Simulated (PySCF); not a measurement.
These 3 structures share the formula C2H2N2. Level of theory: PBE0-D3(BJ)/def2-SVP geometry optimisation, gas phase in PySCF. One conformer each; no zero-point energy, no entropy. No frequencies were run at this level. Point groups hold within 0.08 Å.

Question: Rank from lowest to highest electronic energy at this level (kJ/mol).
A. `[H]/N=C\C#N` (C-cyanomethanimine)
B. N-cyanomethanimine, `C=NC#N`
C. C-cyanomethanimine (`[H]/N=C/C#N`)

Answer: A (0.0), C (1.3), B (17.2).

As drawn, the lowest has an N–H bond, which the highest lacks. Neighbours about 10 kJ/mol apart or less ([H]/N=C\C#N and [H]/N=C/C#N) can change places with a better method, another conformer or zero-point energy. [H]/N=C\C#N and [H]/N=C/C#N are stereoisomers, 1.3 kJ/mol apart in the conformers taken.

| SMILES | E (Eh) | E rel (kJ/mol) | dipole (D) | point group | A, B, C (MHz) |
| --- | --- | --- | --- | --- | --- |
| [H]/N=C\C#N | -186.50788 | 0.0 | 1.30 | Cs | 54458, 5077, 4644 |
| [H]/N=C/C#N | -186.50740 | 1.3 | 4.12 | Cs | 63229, 4967, 4606 |
| C=NC#N | -186.50135 | 17.2 | 4.37 | Cs | 69604, 5360, 4977 |

How do the relative energies change in single points at PBE0/pcSseg-1 (no added dispersion term) on the same geometries?

```
     SMILES  PBE0-D3(BJ)/def2-SVP (kJ/mol)  PBE0/pcSseg-1 (kJ/mol)  shift
[H]/N=C\C#N                            0.0                     0.0    0.0
[H]/N=C/C#N                            1.3                     2.5   +1.2
     C=NC#N                           17.2                    19.3   +2.1
```

Each column counts from its own lowest isomer. The order is unchanged; the largest shift is 2.1 kJ/mol.

Wall time of the runs with 6 atoms in the input: PBE0/pcSseg-1 NMR shielding (3 runs), 3 to 4.3 s each; PBE0-D3(BJ)/def2-SVP geometry optimisation (3 runs), 9.2 to 10 s each. They ran on one thread of Arm Neoverse V1 (where recorded). The times give a sense of scale, and aren't a controlled comparison. Some hosts were shared with other jobs, which can slow a run.
